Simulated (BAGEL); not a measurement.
**HF/STO-3G (density fitting with cc-pvqz-jkfit) run of [C2H3O2]− (SMILES CC(=O)[O-])**

Aim: the vertical singlet–triplet gap of [C2H3O2]− at HF/STO-3G (density fitting with cc-pvqz-jkfit), from 2 runs. 

Program for the calculation: BAGEL 1.2.2.

### Step 1. The system as given

[C2H3O2]−: 7 atoms, total charge -1, spin state singlet. As SMILES, `CC(=O)[O-]`. Geometry: relaxed at PBE0-D4/def2-TZVPD.

Bond lengths: C1–C2 1.551 Å, C2–O3 1.249 Å, C2–O4 1.249 Å, C1–H5 1.093 Å, C1–H6 1.093 Å, C1–H7 1.096 Å. Angles: C1–C2–O3 115.4°, C1–C2–O4 115.7°, O3–C2–O4 128.8°, C2–C1–H5 111.3°, C2–C1–H6 110.9°, C2–C1–H7 108.4°, H5–C1–H6 110.5°, H5–C1–H7 108.0°, H6–C1–H7 107.6°.

### Step 2. The energy at HF/STO-3G (density fitting with cc-pvqz-jkfit)

input.json reads:

```json
{ "bagel" : [

{
  "title" : "molecule",
  "basis" : "sto-3g",
  "df_basis" : "cc-pvqz-jkfit",
  "angstrom" : true,
  "geometry" : [
    { "atom" : "C", "xyz" : [      -0.330920,       0.543710,      -0.162520 ] },
    { "atom" : "C", "xyz" : [       0.477780,      -0.726730,       0.207010 ] },
    { "atom" : "O", "xyz" : [       0.854490,      -0.795460,       1.396380 ] },
    { "atom" : "O", "xyz" : [       0.642140,      -1.552770,      -0.715750 ] },
    { "atom" : "H", "xyz" : [      -0.276320,       0.751400,      -1.234250 ] },
    { "atom" : "H", "xyz" : [       0.014860,       1.407290,       0.412090 ] },
    { "atom" : "H", "xyz" : [      -1.382010,       0.372570,       0.097040 ] }
  ]
},

{ "title" : "hf", "charge" : -1 },

{ "title" : "print", "file" : "orbitals.molden", "orbitals" : true }

]}
```

On the command line:

```
$ BAGEL_NUM_THREADS=1 BAGEL input.json > input.out
```

The program printed:

```text
* using 1 threads per process

  ===============================================================
  ===============================================================

  *** Geometry ***

  { "atom" : "C", "xyz" : [     -0.625348,      1.027463,     -0.307118 ] },
  { "atom" : "C", "xyz" : [      0.902873,     -1.373321,      0.391192 ] },
  { "atom" : "O", "xyz" : [      1.614752,     -1.503202,      2.638776 ] },
  { "atom" : "O", "xyz" : [      1.213469,     -2.934310,     -1.352571 ] },
  { "atom" : "H", "xyz" : [     -0.522169,      1.419940,     -2.332394 ] },
  { "atom" : "H", "xyz" : [      0.028081,      2.659393,      0.778737 ] },
  { "atom" : "H", "xyz" : [     -2.611620,      0.704055,      0.183379 ] },

  Number of auxiliary basis functions:      577

  Since a DF basis is specified, we compute 2- and 3-index integrals:
    o Being stored without compression. Storage requirement is 0.002 GB

  Number of basis functions:       23
  Number of electrons      :       31

    * METHOD: MOLECULE                             0.26

  *** RHF ***

  === Nuclear Repulsion ===
   112.2103677866

      * DIIS with orbital gradients will be used.

  === RHF iteration (sto-3g) ===
      0       -223.86099456          0.03418610           0.02
      1       -224.01258404          0.01543164           0.02
      2       -224.04275574          0.00175877           0.02
      3       -224.04362020          0.00027637           0.02
      4       -224.04364124          0.00008047           0.02
      5       -224.04364290          0.00001858           0.02
      6       -224.04364302          0.00000662           0.02
      7       -224.04364303          0.00000251           0.02
      8       -224.04364303          0.00000057           0.02
      9       -224.04364303          0.00000021           0.02
     10       -224.04364303          0.00000010           0.02
     11       -224.04364303          0.00000004           0.02
     12       -224.04364303          0.00000001           0.02
    * SCF iteration converged.

    * Permanent dipole moment:
           (    0.606524,    -0.952228,     0.278142) a.u.

    * METHOD: HF                                   0.27

    * METHOD: PRINT                                0.00

  ===============================================================
```

Wall time 0.66 s (1 thread of Arm Neoverse V1, shared host); peak memory 0.082 GiB.

### Step 3. The triplet

job.json reads:

```json
{ "bagel" : [

{
  "title" : "molecule",
  "basis" : "sto-3g",
  "df_basis" : "cc-pvqz-jkfit",
  "angstrom" : "true",
  "geometry" : [
    { "atom" : "C", "xyz" : [   -0.330920,    0.543710,   -0.162520 ] },
    { "atom" : "C", "xyz" : [    0.477780,   -0.726730,    0.207010 ] },
    { "atom" : "O", "xyz" : [    0.854490,   -0.795460,    1.396380 ] },
    { "atom" : "O", "xyz" : [    0.642140,   -1.552770,   -0.715750 ] },
    { "atom" : "H", "xyz" : [   -0.276320,    0.751400,   -1.234250 ] },
    { "atom" : "H", "xyz" : [    0.014860,    1.407290,    0.412090 ] },
    { "atom" : "H", "xyz" : [   -1.382010,    0.372570,    0.097040 ] }
  ]
},
{ "title" : "uhf", "charge" : -1, "nopen" : 2 },
{ "title" : "print", "file" : "orbitals.molden", "orbitals" : "true" }

]}
```

On the command line:

```
$ BAGEL_NUM_THREADS=1 BAGEL job.json > job.out
```

The program printed:

```text
* using 1 threads per process

  ===============================================================
  ===============================================================

  *** Geometry ***

  { "atom" : "C", "xyz" : [     -0.625348,      1.027463,     -0.307118 ] },
  { "atom" : "C", "xyz" : [      0.902873,     -1.373321,      0.391192 ] },
  { "atom" : "O", "xyz" : [      1.614752,     -1.503202,      2.638776 ] },
  { "atom" : "O", "xyz" : [      1.213469,     -2.934310,     -1.352571 ] },
  { "atom" : "H", "xyz" : [     -0.522169,      1.419940,     -2.332394 ] },
  { "atom" : "H", "xyz" : [      0.028081,      2.659393,      0.778737 ] },
  { "atom" : "H", "xyz" : [     -2.611620,      0.704055,      0.183379 ] },

  Number of auxiliary basis functions:      577

  Since a DF basis is specified, we compute 2- and 3-index integrals:
    o Being stored without compression. Storage requirement is 0.002 GB

  Number of basis functions:       23
  Number of electrons      :       31

    * METHOD: MOLECULE                             0.25

  *** Open-shell HF ***

  === Nuclear Repulsion ===
   112.2103677866

      * DIIS with orbital gradients will be used.

  === UHF iteration (sto-3g) ===
      0       -223.70360569          0.04772211           0.03
      1       -223.82712270          0.01667936           0.03
      2       -223.84190958          0.00527747           0.03
      3       -223.84392172          0.00193202           0.03
      4       -223.84454402          0.00038342           0.03
      5       -223.84457912          0.00015862           0.03
      6       -223.84459050          0.00018633           0.03
      7       -223.84458788          0.00017295           0.03
      8       -223.84458012          0.00006146           0.03
      9       -223.84458152          0.00002703           0.03
     10       -223.84458158          0.00001203           0.03
     11       -223.84458163          0.00001275           0.03
     12       -223.84458162          0.00001202           0.03
     13       -223.84458159          0.00000970           0.03
     14       -223.84458159          0.00000974           0.03
     15       -223.84458163          0.00001197           0.03
     16       -223.84458156          0.00000511           0.03
     17       -223.84458156          0.00000269           0.03
     18       -223.84458156          0.00000089           0.03
     19       -223.84458156          0.00000047           0.03
     20       -223.84458156          0.00000013           0.03
     21       -223.84458156          0.00000004           0.03
     22       -223.84458156          0.00000004           0.03
     23       -223.84458156          0.00000003           0.03
     24       -223.84458156          0.00000004           0.03
     25       -223.84458156          0.00000002           0.03
     26       -223.84458156          0.00000001           0.03
     27       -223.84458156          0.00000001           0.03
    * SCF iteration converged.

    * S^2 (UHF) is 2.0178

    * Permanent dipole moment:
           (    0.563100,    -0.900115,     0.269550) a.u.

    * METHOD: UHF                                  0.90

    * METHOD: PRINT                                0.00

  ===============================================================
```

Wall time 1.3 s (1 thread of Arm Neoverse V1, shared host); peak memory 0.082 GiB.

### Step 4. What came out

At HF/STO-3G (density fitting with cc-pvqz-jkfit):

| quantity | value |
| --- | --- |
| singlet: total energy | -224.04364 Eh |
| singlet: HOMO energy | 2.20 eV |
| singlet: LUMO energy | 18.22 eV |
| singlet: HOMO–LUMO gap (to an unbound level, set by the basis) | 16.02 eV |
| triplet: total energy | -223.84458 Eh |
| triplet: ⟨S²⟩ | 2.018 |
| vertical energy of the triplet above the singlet | 5.417 eV |

In words: At this shape the triplet lies 5.42 eV (125 kcal/mol) above the singlet. For an anion a state so high probably lies above electron detachment. In a minimal basis such a difference can be off by several eV, whatever the method. The HOMO (singlet) lies at positive energy, 2.20 eV: the electron is unbound at this level or held by a compact basis; values depend on the basis.
